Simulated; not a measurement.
## hcp Zr

Computed with PBE (PAW).

Numerical settings: plane-wave cutoff 500 eV, 18×12×1 k mesh (along the axes of the cell as run), Fermi–Dirac smearing 0.1 eV, scalar-relativistic PAW data made under PBE.

Cell: relaxed at this level.

```
Property                                Value
----------------------------------  ---------
surface energy of the (10-10) face  1.94 J/m²
```

The slab of 10 atoms is relaxed and unreconstructed. An hcp (10-10) face can end in two ways; here the long interlayer spacing is outermost on both sides. The other termination, with the short spacing outermost, is usually the more stable one in hcp metals, so this value needn't be that of the face's lowest-energy termination.

Static lattice: no zero-point or thermal effects.

It cost around 20 core-minutes (rough) of CPU time.
